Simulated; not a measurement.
This script drives the Python package of the program (0.2.0).

`ch5n.py`
```python
# -*- coding: utf-8 -*-
import dft as az

ch5n = (
    az.Crystal.molecule()
    .atom("C", (-0.5621, 0.1065, -0.0397))
    .atom("N", (0.8511, -0.1029, -0.3211))
    .atom("H", (-1.1694, -0.6244, -0.6143))
    .atom("H", (-0.8555, 1.133, -0.3453))
    .atom("H", (-0.7629, -0.0238, 1.0462))
    .atom("H", (1.1035, -1.0615, 0.012))
    .atom("H", (1.3954, 0.5731, 0.2622))
)

calc = (
    ch5n.calculation()
    .basis(gaussian="def2-TZVPP")
    .functional("cam_b3lyp")
    .charge(1)
)
found = {}
for unpaired in [1, 3, 5]:
    report = calc.spin("collinear", total=unpaired).run(threads=1).report
    s = unpaired / 2
    found[unpaired] = report["free_energy_ev"]
    print(f"2S+1 = {unpaired + 1}: E = {found[unpaired]:.5f} eV, <S^2> = {abs(report['mean_field']['state']['spin_squared']):.3f} (pure state {s * (s + 1):.2f})")
lowest = min(found, key=found.get)
for unpaired, e in found.items():
    print(f"multiplicity {unpaired + 1}: {(e - found[lowest]):.3f} eV above the lowest")
```

It is started by `python ch5n.py`. Estimate its wall time and peak memory on 1 thread of Arm Neoverse V1, on a shared host.

It took about 23 s, with a peak of 0.33 GiB, for 3 runs of the engine.

```console
$ python ch5n.py
2S+1 = 2: E = -2598.40428 eV, <S^2> = 0.755 (pure state 0.75)
2S+1 = 4: E = -2587.72998 eV, <S^2> = 3.756 (pure state 3.75)
2S+1 = 6: E = -2574.44912 eV, <S^2> = 8.754 (pure state 8.75)
multiplicity 2: 0.000 eV above the lowest
multiplicity 4: 10.674 eV above the lowest
multiplicity 6: 23.955 eV above the lowest
```

In order: multiplicity 2 (+0.00 eV), multiplicity 4 (+10.67 eV) and multiplicity 6 (+23.96 eV), all at the one geometry.

Caveats:
- Total energies depend on the basis set; only differences at equal settings carry meaning.
- The geometry is a force-field or estimated start, not a minimum of this method, and the basis set is short of its limit. All parts are taken at fixed geometry, without zero-point energy.
